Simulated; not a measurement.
Results of the Gaussian-basis code of the program.

A structure relaxed at PBE0-D4/def2-TZVP, charge 0, multiplicity 1:

```xyz
10

N     2.734   -1.301    1.117
C     1.707   -1.021    0.687
C     0.392   -0.709    0.144
O     0.298    0.681   -0.069
C    -0.975    1.103   -0.354
F    -1.389    0.627   -1.578
H    -0.372   -1.049    0.857
H     0.254   -1.264   -0.790
H    -0.947    2.192   -0.400
H    -1.701    0.741    0.386
```

Q: Give its formula and SMILES.

A: C3H4FNO, `N#CCOCF`.

Q: Summarise the bond lengths by kind.

A: 1 × C–N 1.148 Å; 1 × C–C 1.457 Å; 2 × C–O 1.372 to 1.410 Å; 4 × C–H 1.090 to 1.099 Å; 1 × C–F 1.376 Å.

Wall time of a run on this molecule (10 atoms): PBE0-D4/def2-TZVP relaxation, 20 s. It ran on 4 threads of Arm Neoverse V2. The host was shared, and the program was a development build.
